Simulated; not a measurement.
**Molecular dynamics of BH$_{4}$NO**

The input (input.yaml):

```yaml
crystal:
  periodic: [false, false, false]
  atoms:
    - { symbol: B, position_ang: [0.028554, -0.03979, -0.108063] }
    - { symbol: H, position_ang: [0.000802, 0.555211, 0.934157] }
    - { symbol: "N", position_ang: [1.27571, 0.030523, -0.775726] }
    - { symbol: H, position_ang: [1.542507, -0.542173, -1.58117] }
    - { symbol: H, position_ang: [2.03054, 0.400897, -0.184956] }
    - { symbol: O, position_ang: [-0.962184, -0.722153, -0.716209] }
    - { symbol: H, position_ang: [-1.8382, -0.849159, -0.321864] }
basis:
  gaussian: { orbitals: def2-SVP }
hamiltonian:
  xc: b3lyp
  dispersion: d4
md:
  timestep: 1.0
  n_steps: 250
  ensemble: nvt_langevin
  temperature: 300.0
  initial_velocities: maxwell_boltzmann
  seed: 223467
  friction: 0.001
```

Command:

```bash
$ dft run input.yaml --threads 1 --pin off --max-ram 2048MiB --backend cpu --events-out ev --progress --plain --runs-dir out
```

It goes on from the last frame of an earlier run, with new velocities.

Output, in part (step lines, the closing report, with atoms numbered from 0):

```
md step     0: t =     0.00 fs  T =   257.1 K  F+E_penalty+E_count = -4277.93562309 eV  E_kin = 0.232668 eV  (22 SCF iters)
[... lines left out ...]
Total energy: -4277.93190071 eV, -157.2110976645 hartree
Atom 0 at     0.532594    -0.539286    -0.701492 Å, force     0.055543    -0.377652    -0.388206 eV/Å
Atom 1 at     0.854108    -1.684275    -0.911253 Å, force     0.299811    -0.099043    -0.181613 eV/Å
Atom 2 at     0.945069     0.515799    -1.508776 Å, force     0.564954     0.112416    -0.300224 eV/Å
Atom 3 at     0.578675     1.416216    -1.226747 Å, force     0.253360     0.408230    -0.367639 eV/Å
Atom 4 at     1.675386     0.485927    -2.234746 Å, force    -0.710691     0.121300     0.655896 eV/Å
Atom 5 at    -0.348067    -0.317435     0.321630 Å, force     0.179940     0.500935    -0.279231 eV/Å
Atom 6 at    -0.601121    -1.202699     0.545295 Å, force    -0.642917    -0.666186     0.861018 eV/Å
Dipole moment:     0.105393     0.010232    -0.148823 e Å
```

The steps, from the saved trajectory:

| time (fs) | T (K) | potential energy less start (eV) |
| --- | --- | --- |
| 0 | 257 | 0.000 |
| 8 | 287 | -0.028 |
| 16 | 266 | -0.008 |
| 24 | 193 | 0.087 |
| 32 | 244 | 0.031 |
| 40 | 250 | 0.021 |
| 48 | 266 | 0.004 |
| 56 | 288 | -0.012 |
| 64 | 127 | 0.121 |
| 72 | 312 | -0.053 |
| 80 | 187 | 0.079 |
| 88 | 410 | -0.128 |
| 96 | 173 | 0.090 |
| 104 | 280 | -0.019 |
| 112 | 241 | 0.006 |
| 120 | 239 | 0.016 |
| 128 | 318 | -0.048 |
| 136 | 236 | 0.016 |
| 144 | 311 | -0.022 |
| 152 | 224 | 0.037 |
| 160 | 303 | -0.025 |
| 168 | 299 | -0.018 |
| 176 | 257 | 0.017 |
| 184 | 311 | -0.013 |
| 192 | 257 | 0.028 |
| 200 | 258 | 0.031 |
| 208 | 359 | -0.087 |
| 216 | 257 | 0.010 |
| 224 | 314 | -0.019 |
| 232 | 258 | 0.032 |
| 240 | 343 | -0.036 |
| 248 | 298 | 0.027 |

The run went to its last step. A run of 0.25 ps of so small a system gives no equilibrium averages.

The same pairs are bonded in the first frame and the last. Pairs count as bonded within 1.25 times the sum of covalent radii (0.12 Å more for H–H).

Last frame:

```xyz
7
Properties=species:S:1:pos:R:3
B 0.533 -0.539 -0.702
H 0.854 -1.684 -0.911
N 0.945 0.516 -1.509
H 0.579 1.416 -1.227
H 1.675 0.486 -2.235
O -0.348 -0.317 0.322
H -0.601 -1.203 0.545
```

Run time: 5.8 min on 1 thread of Arm Neoverse V1, with other jobs on the host, peak memory 0.1 GiB.
